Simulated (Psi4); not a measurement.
# UMN15/cc-pVDZ (sweep point 5) run of O2F (SMILES [O]OF)

Aim: the energy change on altering one bond length of O2F at UMN15/cc-pVDZ (sweep point 5), from 2 runs. 

Program for the calculation: Psi4 1.11.

1 further run of the same task is left out (it didn't finish).

## Step 1: The structure to begin with

O2F has 3 atoms, charge 0, and is taken as a doublet. SMILES: `[O]OF`. Geometry: relaxed at GFN2-xTB.

Bond lengths: O1–O2 1.194 Å. A long bond or contact: O2–F3 1.563 Å.

## Step 2: The energy at UMN15/cc-pVDZ (sweep point 5)

The input, input.in:

```
memory 1.6 GB

molecule {
  0 2
  O      0.949760    -0.292600     0.491570
  O      0.124690     0.486900     0.122000
  F     -1.074440    -0.194290    -0.613560
  units angstrom
  symmetry c1
}

set {
  basis                cc-pVDZ
  reference            uks
  puream               true
  scf_type             pk
  dft_radial_points    99
  dft_spherical_points 590
  maxiter              150
}

result, w = energy('mn15', return_wfn=True)
print_variables()
```

On the command line:

```
psi4 -i input.in -o input.out -n 1
```

input.out:

```text
[...]
  Running in c1 symmetry.
[...]
  Nuclear repulsion =   69.253937683562086
[...]
  Multiplicity = 2
[...]
  Nalpha       = 13
  Nbeta        = 12
[...]
    Number of basis functions: 42
[...]
   @UKS iter   1:  -249.73982044587322   -3.85131e-01   1.25112e-02 ADIIS/DIIS
[...]
   @UKS iter  13:  -249.83922125457235   -9.17618e-09   4.85616e-07 DIIS
[...]
   @S^2 Observed:                7.833280358E-01
[...]
    Orbital Energies [Eh]
    ---------------------
    Alpha Occupied:
       1A    -24.300921     2A    -19.084122     3A    -18.999197
       4A     -1.408952     5A     -1.180449     6A     -0.889091
       7A     -0.662468     8A     -0.653621     9A     -0.638255
      10A     -0.455016    11A     -0.441093    12A     -0.407077
      13A     -0.366946
    Alpha Virtual:
      14A     -0.088179    15A      0.246790    16A      0.806991
      17A      0.807828    18A      0.850703    19A      0.883684
      20A      0.932156    21A      0.949774    22A      1.152173
      23A      1.217835    24A      1.269095    25A      1.309369
[...]
  @UKS Final Energy:  -249.83922125457235
   => Energetics <=
    Nuclear Repulsion Energy =             69.2539376835620857
    One-Electron Energy =                -483.1143110525663360
    Two-Electron Energy =                 179.6796119889871193
    DFT Exchange-Correlation Energy =     -15.6584598745552164
    Empirical Dispersion Energy =           0.0000000000000000
    VV10 Nonlocal Energy =                  0.0000000000000000
    Total Energy =                       -249.8392212545723510
[...]
 Multipole Moments:
 ------------------------------------------------------------------------------------
     Multipole            Electronic (a.u.)      Nuclear  (a.u.)        Total (a.u.)
 ------------------------------------------------------------------------------------
 L = 1.  Multiply by 2.5417464519 to convert [e a0] to [Debye]
 Dipole X            :         -0.6237156            1.1049693            0.4812537
 Dipole Y            :          0.0137631            0.1743288            0.1880919
 Dipole Z            :         -0.0000000            0.0000000            0.0000000
 Magnitude           :                                                    0.5167047
[...]
```

Run time: 9.6 s. Hardware: 1 thread of Intel Xeon Platinum 8488C (Sapphire Rapids), shared host; peak memory 0.72 GiB.

## Step 3: The distorted shape at the same level

The input, calc.in:

```
memory 1600 mb

molecule m {
  0 2
  O      1.362320    -0.682373     0.676366
  O      0.124690     0.486900     0.122000
  F     -1.074440    -0.194290    -0.613560
  symmetry c1
}

set globals {
  basis cc-pVDZ
  reference uks
  puream true
  scf_type pk
  dft_radial_points 99
  dft_spherical_points 590
  maxiter 150
}

e_tot, wfn = energy("mn15", return_wfn=True)
print_variables()
```

On the command line:

```
psi4 -n 1 calc.in calc.out
```

calc.out:

```text
[...]
  Running in c1 symmetry.
[...]
  Nuclear repulsion =   56.898057474478222
[...]
  Multiplicity = 2
[...]
  Nalpha       = 13
  Nbeta        = 12
[...]
    Number of basis functions: 42
[...]
   @UKS iter   1:  -249.46375897197242   -8.40563e-01   1.75791e-02 DIIS/ADIIS
[...]
   @UKS iter  21:  -249.72262361831503   -2.43420e-08   8.12937e-07 DIIS
[...]
   @S^2 Observed:                1.090823815E+00
[...]
    Orbital Energies [Eh]
    ---------------------
    Alpha Occupied:
       1A    -24.360262     2A    -19.032445     3A    -19.005505
       4A     -1.250453     5A     -1.087035     6A     -0.966077
       7A     -0.570872     8A     -0.533052     9A     -0.521459
      10A     -0.498432    11A     -0.462525    12A     -0.450073
      13A     -0.403859
    Alpha Virtual:
      14A     -0.150164    15A     -0.086978    16A      0.789527
      17A      0.821974    18A      0.893232    19A      0.945447
      20A      0.993463    21A      0.998149    22A      1.142385
      23A      1.198588    24A      1.219583    25A      1.273908
[...]
  @UKS Final Energy:  -249.72262361831503
   => Energetics <=
    Nuclear Repulsion Energy =             56.8980574744782217
    One-Electron Energy =                -458.9931712051789532
    Two-Electron Energy =                 167.9011396505854350
    DFT Exchange-Correlation Energy =     -15.5286495381997174
    Empirical Dispersion Energy =           0.0000000000000000
    VV10 Nonlocal Energy =                  0.0000000000000000
    Total Energy =                       -249.7226236183150263
[...]
 Multipole Moments:
 ------------------------------------------------------------------------------------
     Multipole            Electronic (a.u.)      Nuclear  (a.u.)        Total (a.u.)
 ------------------------------------------------------------------------------------
 L = 1.  Multiply by 2.5417464519 to convert [e a0] to [Debye]
 Dipole X            :         -0.9422952            1.2390953            0.2968000
 Dipole Y            :         -0.0440852            0.0577548            0.0136696
 Dipole Z            :         -0.0000000            0.0000000           -0.0000000
 Magnitude           :                                                    0.2971146
[...]
```

Wall time 13 s (1 thread of Intel Xeon Platinum 8488C (Sapphire Rapids), shared host); peak memory 0.67 GiB.

## Step 4: What came out

At UMN15/cc-pVDZ (sweep point 5):

| quantity | value |
| --- | --- |
| first shape: total energy | -249.83922 Eh |
| first shape: dipole moment | 1.31 D |
| first shape: HOMO energy (highest over α and β) | -9.99 eV |
| first shape: LUMO energy (lowest over α and β) | -3.17 eV |
| first shape: ⟨S²⟩ | 0.783 |
| distorted shape: total energy | -249.72262 Eh |
| distorted shape: dipole moment | 0.76 D |
| distorted shape: HOMO energy (highest over α and β) | -10.87 eV |
| distorted shape: LUMO energy (lowest over α and β) | -4.09 eV |
| distorted shape: ⟨S²⟩ | 1.091 |
| energy change with the O1–O2 bond stretched from 1.194 to 1.791 Å | 3.173 eV |

In words: With the O1–O2 bond stretched from 1.194 to 1.791 Å the energy rises by 3.17 eV (306 kJ/mol). The first shape isn't relaxed at this level, so the change isn't measured from a minimum. ⟨S²⟩ (distorted shape) is 1.09 where a pure doublet has 0.75: the reference is spin-contaminated.
